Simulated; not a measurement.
We consider chalcopyrite AgGaSe₂, described by r²SCAN+rVV10 (PAW).

Settings: plane-wave cutoff 560 eV, 8×8×8 k mesh, Fermi–Dirac smearing 0.01 eV, no spin polarisation, scalar-relativistic PAW data made under PBE.

Equation-of-state points:

```csv
V (Å³/atom),E − E_lowest (meV/atom)
23.492,8.01
23.982,1.93
24.471,0.00
24.961,1.78
25.450,6.88
```

### Question
Fit the third-order Birch–Murnaghan equation and give B0 and B′.

### Answer
V0 = 24.471 Å³/atom, B0 = 60.6 GPa, B′ = 4.6 (fit to the energies at full precision).

Shape and atoms are relaxed at each volume.

The computed numbers hold no vibrational or temperature effects.

Cost on a shared machine: roughly 80 core-minutes.
